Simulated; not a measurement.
Program: an electronic-structure code. Geometries: PBE0-D4/def2-TZVP. ΔE: electronic, gas phase. CCSD(T)/CBS adds triple-zeta CCSD(T) − MP2 to the extrapolated MP2 energy (def2 sets, frozen cores). This one scheme is used for every species. Functionals use def2-TZVPP. B3LYP here is the variant with VWN-RPA as its local correlation; programs differ in this. One conformer a species, not always the lowest.

Reaction (formal exchange of groups at a C–C bond): `CCC(N)F` + `CC=N` → `CC(=N)C(N)F` + `CC`

**Question.** Is it downhill or uphill in electronic energy at CCSD(T)/CBS, and by how much? (Best estimate.)

**Answer.** The program gave: Downhill: ΔE = -0.08 eV.

**Question.** What do these levels give: PBE-D4, PBE0-D4, B3LYP-D4, B2PLYP, PBE, r2SCAN, B3LYP, MP2/def2-TZVPP, HF/def2-QZVPP, MP2/def2-QZVPP, MP2/CBS(def2), CCSD/CBS(def2)? (An estimate is asked.)

**Answer.** Computed: PBE-D4 -0.13, PBE0-D4 -0.12, B3LYP-D4 -0.11, B2PLYP -0.09, PBE -0.11, r2SCAN -0.12, B3LYP -0.08, MP2/def2-TZVPP -0.12, HF/def2-QZVPP -0.03, MP2/def2-QZVPP -0.10, MP2/CBS(def2) -0.10, CCSD/CBS(def2) -0.07 eV.

Largest T1 diagnostic among the species: 0.012.

In def2-TZVPP, CCSD(T) changes the Hartree–Fock value by −0.06 eV (the triples alone add −0.02 eV) and MP2 changes it by −0.08 eV.

Wall times of runs on species here (8 to 13 atoms): PBE-D4/def2-TZVPP single point (4 runs), 0.75 to 3.2 s each on 2 to 4 threads; CCSD(T)/def2-QZVPP single point, 4.8 min on 2 threads. They ran on Arm Neoverse V1 or Arm Neoverse V2 (where recorded). Some hosts were shared, so the times are rough. The program was a development build.
